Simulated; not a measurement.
The input (input.yaml):

```yaml
crystal:
  periodic: [false, false, false]
  atoms:
    - { symbol: Si, position_ang: [0.0, 0.0, 0.0] }
    - { symbol: H, position_ang: [0.7956, 0.0, 1.4569] }
    - { symbol: C, position_ang: [2.003, 0.0, 0.5226] }
    - { symbol: H, position_ang: [2.3507, -1.0463, 0.3944] }
    - { symbol: H, position_ang: [2.0515, 0.5276, -0.4528] }
    - { symbol: H, position_ang: [2.655, 0.5187, 1.2561] }
    - { symbol: H, position_ang: [-0.6877, 1.1914, -0.4862] }
    - { symbol: H, position_ang: [-0.6877, -1.1914, -0.4862] }
basis:
  gaussian: { orbitals: def2-SVP }
hamiltonian:
  xc: pbe
  dispersion: d4
relax:
  f_tol: 0.15
  max_steps: 25
  restrain:
    - { distance: [1, 2], at: 1.11, k: 30.0 }
    - { distance: [0, 1], at: 2.66, k: 30.0 }
    - { distance: [0, 2], at: 3.07, k: 30.0 }
output:
  orbitals: {}
```

Command:

```bash
$ dft run input.yaml --threads 1 --pin off --max-ram 2048MiB --backend cpu --events-out ev --progress --plain --runs-dir out
```

Hardware: 1 thread of AMD EPYC 7R43 64-Core Processor (Zen 3) (shared host).

Q: Roughly how long does this run take, and how much memory?

A: 11 s, with a peak of 0.12 GiB, for 10 ionic steps.
